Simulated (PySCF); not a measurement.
Donors bound to B(Cl)3. All species are isolated molecules in the gas phase. One relaxed conformer stands for each flexible species; it need not be the lowest. Strings in code marks are SMILES.

Computed with PBE-D3(BJ)/def2-TZVP // B3LYP-D3(BJ)/def2-SVP in PySCF. All candidates: neutral, multiplicity 1. 

```
Property         Result
-------------  --------
HOMO           -8.07 eV
LUMO           -0.28 eV
HOMO–LUMO gap   7.79 eV
```

**Question.** Which member has these values?
A) [B(Cl)3(CH3CN)]
B) `ClB(Cl)Cl`
C) [B(Cl)3(NH3)]
D) `CC#N`

**Answer.** D, `CC#N`. The others give [B(Cl)3(NH3)]: -6.65 eV, -1.14 eV, 5.52 eV; [B(Cl)3(CH3CN)]: -6.32 eV, -2.53 eV, 3.80 eV; `ClB(Cl)Cl`: -7.67 eV, -2.67 eV, 5.00 eV
